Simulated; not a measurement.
Reaction: CH3 (SMILES [CH3], doublet) → CH3+ (parent SMILES [CH3], singlet) + e-
Each species at its own B3LYP-D3(BJ)/def2-TZVP minimum.

Total energies in hartree. UHF or UKS for unpaired electrons; spin-orbit terms are left out. Correlated methods leave the cores frozen. No relativity.

```tsv
species	HF/cc-pVTZ	CCSD(T)/cc-pVTZ	HF/cc-pVQZ	CCSD(T)/cc-pVQZ	CCSDT(Q)/cc-pVQZ
1: CH3 (SMILES [CH3], doublet)	-39.57748	-39.76098	-39.58026	-39.77245	-39.77302
2: CH3+ (parent SMILES [CH3], singlet)	-39.24746	-39.40440	-39.24990	-39.41403	-39.41446
```

Work out the adiabatic ionisation energy (0 K, harmonic B3LYP-D3(BJ) zero-point energies) in eV: take Hartree-Fock from cc-pVQZ, extrapolate the CCSD(T) correlation energy as X^-3 (X = 3, 4), and add CCSDT(Q) - CCSD(T) in cc-pVQZ. The further terms named in the bracket sum to +0.00149 hartree. 1 hartree = 27.211 eV.


Species 1: correlation (64·(-0.19219) - 27·(-0.18350))/37 = -0.19853; step -0.00057; E1 = -39.58026 + (-0.19853) + (-0.00057) = -39.77936
Species 2: correlation (64·(-0.16413) - 27·(-0.15694))/37 = -0.16938; step -0.00043; E2 = -39.24990 + (-0.16938) + (-0.00043) = -39.41971
-1·E1 +1·E2 +0.00149 = 0.36114 hartree = 9.83 eV. Measured: 9.84 eV (CCCBDB table in ASE). The composite differs from it by -0.01 eV; core, relativistic and spin-orbit terms are not in it.
